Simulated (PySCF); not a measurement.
The numbers are results of PySCF with TPSSh-D3(BJ)/def2-TZVP, not measurements. Isolated molecules, 0 K electronic values unless said otherwise. One relaxed conformer stands for a flexible species; it need not be the lowest. Excitations are Tamm–Dancoff values on a coarser integration grid. The basis has no diffuse functions, so Rydberg states are missing or too high.

Reference species (SMILES): `C=[OH+]` (charge +1, multiplicity 1).

```yaml
LUMO: -10.59 eV
T1 excitation (TDA): 5.37 eV
S1–T1 gap (TDA): 0.88 eV
HOMO–LUMO gap: 7.14 eV
```

Changed species: `[H]/[O+]=C/SC` (C–S–C–O torsion 0°) (X = methylthio, proton added; the reference has X = H, proton added).

Predict the effect on the LUMO, T1 excitation (TDA), S1–T1 gap (TDA) and HOMO–LUMO gap.

the LUMO increases by 2.26 eV, to -8.33 eV; the T1 excitation (TDA) falls by 1.88 eV, to 3.49 eV; the S1–T1 gap (TDA) increases by 1.72 eV, to 2.60 eV; the HOMO–LUMO gap decreases by 2.02 eV, to 5.12 eV.
